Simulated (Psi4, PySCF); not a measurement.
C2N2 (SMILES [C-]#[N+][N+]#[C-]): from total energies to a heat of formation

The species is C2N2 (4 atoms), meant as a singlet with charge 0. SMILES: `[C-]#[N+][N+]#[C-]`. Geometry: relaxed at PBE0-D4/def2-TZVP.

Total energies at HF/3-21G (PySCF 2.14.0); the atoms run unrestricted:

| species | state | energy (Eh) |
| --- | --- | --- |
| C2N2 | singlet | -183.446945 |
| C | triplet | -37.481070 |
| N | quartet | -54.105390 |

Harmonic wavenumbers at r2SCAN-3c/def2-mTZVPP, in cm⁻¹: 203, 203, 368, 368, 967, 2037, 2244.

Measured heats of formation of the gaseous atoms at 298.15 K, in kJ/mol: C 716.9, N 472.4. Take 1 Eh = 2625.50 kJ/mol, 1 cm⁻¹ = 0.0119627 kJ/mol, RT = 2.479 kJ/mol.

Problem. What heat of formation follows?

Solution. 
1. Electronic atomisation energy: 2 × (-37.481070) + 2 × (-54.105390) − (-183.446945) = 0.274025 Eh = 719.5 kJ/mol.
2. Zero-point energy: half the sum of the wavenumbers, 3195 cm⁻¹ = 38.2 kJ/mol.
3. Thermal vibrational enthalpy, Σ hcν̃/(exp(hcν̃/kT) − 1): 4.8 kJ/mol. Translation, rotation and pV of a linear molecule: 3.5 RT = 8.7 kJ/mol.
4. The 4 free atoms carry 5/2 RT each: 24.8 kJ/mol.
5. Atomisation enthalpy at 298 K: 719.5 − 38.2 − 4.8 − 8.7 + 24.8 = 692.6 kJ/mol.
6. Sum of the atoms' heats of formation: 2378.6 kJ/mol. Heat of formation: 2378.6 − 692.6 = +1686.0 kJ/mol.

The tabulated value is +613.0 kJ/mol (Active Thermochemical Tables), so this level is off by +1073.0 kJ/mol, or 60.8 % of the atomisation enthalpy that the table implies (1765.6 kJ/mol). Hartree–Fock leaves out correlation, which is larger in the molecule than in the atoms, so it underbinds and puts the heat of formation too high. A basis without polarisation functions underbinds badly. Anharmonicity and any spin-orbit splitting of the molecule are left out.
